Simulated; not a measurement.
# H3S (charge +1): composite energy at a relaxed geometry

The task is a composite energy at a relaxed geometry, for H3S (charge +1).

Program: the Python package of the program. The levels of theory stand in the script. These are calculated values, not measurements.

## 1. The structure

Bond lengths: S1–H2 1.353 Å, S1–H3 1.353 Å, S1–H4 1.353 Å. Angles: H2–S1–H3 99.4°, H2–S1–H4 99.4°, H3–S1–H4 99.4°.

The script holds or builds the structure itself.

## 2. The script

composite_h3s.py reads:

```python
'''Relax H3S(+) cheaply, then refine its energy.'''

import itertools

import dft as az
from ase.data import atomic_numbers, covalent_radii
import numpy as np

system = (
    az.Crystal.molecule()
    .atom('S', (0.0192, -0.0141, 0.4802))
    .atom('H', (-0.4829, 1.0958, -0.109))
    .atom('H', (1.1769, -0.127, -0.2112))
    .atom('H', (-0.7132, -0.9548, -0.1599))
)

calc = (
    system.calculation()
    .basis(gaussian='def2-SVP')
    .functional('B3LYP')
    .charge(1)
)
symbols = [site.symbol for site in system.cartesian_sites]
start = np.array([site.position_ang for site in system.cartesian_sites], dtype=float)
r = calc.relax(force_tolerance=0.01).run(threads=1).report
end = np.array(r['positions_ang'])
# pairs closer than 1.2 times the sum of covalent radii, before or after
radius = [covalent_radii[atomic_numbers[s]] for s in symbols]
span = lambda where, i, j: np.linalg.norm(where[i] - where[j])
bonded = [(i, j) for i, j in itertools.combinations(range(len(symbols)), 2) if min(span(start, i, j), span(end, i, j)) < 1.2 * (radius[i] + radius[j])]
print('pair        before    after (A)')
for i, j in bonded:
    print(f'{symbols[i]}{i}-{symbols[j]}{j}'.ljust(10), f'{span(start, i, j):8.4f} {span(end, i, j):8.4f}')

minimum = az.Crystal.molecule()
for symbol, place in zip(symbols, end):
    minimum = minimum.atom(symbol, place.tolist())
at_minimum = minimum.calculation().charge(1)
# MP2 extrapolated to the basis limit, plus the small-basis difference CCSD(T) - MP2
level = lambda method, basis: at_minimum.basis(gaussian=basis).correlation(method).run(threads=1).report
small, large, cluster = level('mp2', 'cc-pVDZ'), level('mp2', 'cc-pVTZ'), level('ccsd_t', 'cc-pVDZ')
corr = lambda each: (each['free_energy_ev'] - each['reference_energy_ev']) / 27.211386246
mp2_limit = (27 * corr(large) - 8 * corr(small)) / 19
pieces = {'HF / cc-pVTZ': large['reference_energy_ev'] / 27.211386246, 'MP2 correlation, DZ-TZ limit': mp2_limit, 'CCSD(T) - MP2 / cc-pVDZ': corr(cluster) - corr(small)}
for name, value in pieces.items():
    print(f'{name:32s} {value:14.6f} Ha')
print(f'{"sum":32s} {sum(pieces.values()):14.6f} Ha')
print('T1 diagnostic', round(cluster['correlation']['coupled_cluster']['t1_diagnostic'], 4))
```

## 3. What the engine is handed

The package turns the script's settings into the engine's input (first run):

```yaml
crystal:
  periodic: [false, false, false]
  atoms:
    - { symbol: S, position_ang: [0.0192, -0.0141, 0.4802] }
    - { symbol: H, position_ang: [-0.4829, 1.0958, -0.109] }
    - { symbol: H, position_ang: [1.1769, -0.127, -0.2112] }
    - { symbol: H, position_ang: [-0.7132, -0.9548, -0.1599] }
basis:
  gaussian:
    orbitals: def2-SVP
hamiltonian:
  xc: b3lyp
total_charge: 1.0
relax:
  f_tol: 0.01
```

## 4. Running it

On the command line:

```bash
python composite_h3s.py
```

Output:

```text
pair        before    after (A)
S0-H1        1.3532   1.3668
S0-H2        1.3532   1.3668
S0-H3        1.3532   1.3668
HF / cc-pVTZ                        -398.992853 Ha
MP2 correlation, DZ-TZ limit          -0.204741 Ha
CCSD(T) - MP2 / cc-pVDZ               -0.030241 Ha
sum                                 -399.227835 Ha
T1 diagnostic 0.0089
```

Wall time 2.7 s (1 thread of Arm Neoverse V1, shared host); peak memory 0.17 GiB.

## 5. The relaxation of run 0, step by step

Step by step:

| step | energy from step 1 (eV) | largest force component (eV/Å) |
| --- | --- | --- |
| 1 | 0.0000 | 1.1990 |
| 2 | -0.0437 | 0.1314 |
| 3 | -0.0443 | 0.0030 |

Step 1 is the start.

Before: Bond lengths: S1–H2 1.353 Å, S1–H3 1.353 Å, S1–H4 1.353 Å. Angles: H2–S1–H3 99.4°, H2–S1–H4 99.4°, H3–S1–H4 99.4°.

After: Bond lengths: S1–H2 1.367 Å, S1–H3 1.367 Å, S1–H4 1.367 Å. Angles: H2–S1–H3 94.8°, H2–S1–H4 94.8°, H3–S1–H4 94.8°.

Run 0 is this relaxation; the runs after it count from 1.

## 6. The engine's runs

The 3 runs, in the order started:

| run | basis | method | energy (eV) | iterations in all | CPU time (s) |
| --- | --- | --- | --- | --- | --- |
| 1 | cc-pVDZ | mp2 | -10860.5968 | 11 | 0.11 |
| 2 | cc-pVTZ | mp2 | -10862.2527 | 12 | 0.24 |
| 3 | cc-pVDZ | ccsd_t | -10861.4197 | 16 | 0.23 |

## 7. Outcome

| quantity | value |
| --- | --- |
| T1 diagnostic | 0.0089 |
| composite energy | -399.227835 Ha |
| runs compared | 3 |

In words: All 3 runs converged (11 to 16 cycles). A T1 diagnostic under about 0.02 supports a single-reference treatment, as here. Run 0: The relaxation took 2 moves; the largest shift is 0.060 Å, of atom 1 (S). Reading the output:
- The sum leaves out core correlation, relativity, the Hartree-Fock basis error and zero-point energy; a DZ-TZ extrapolation is rough.
- b3lyp holds the VWN-RPA fit, as in Gaussian; the form of ORCA and Turbomole is b3lyp5.
- Inner cores stay frozen, so this is valence correlation.
- For Al to Cl the sets with a tight d function, cc-pV(X+d)Z, are usual.
- An extrapolation from small basis sets is rough.
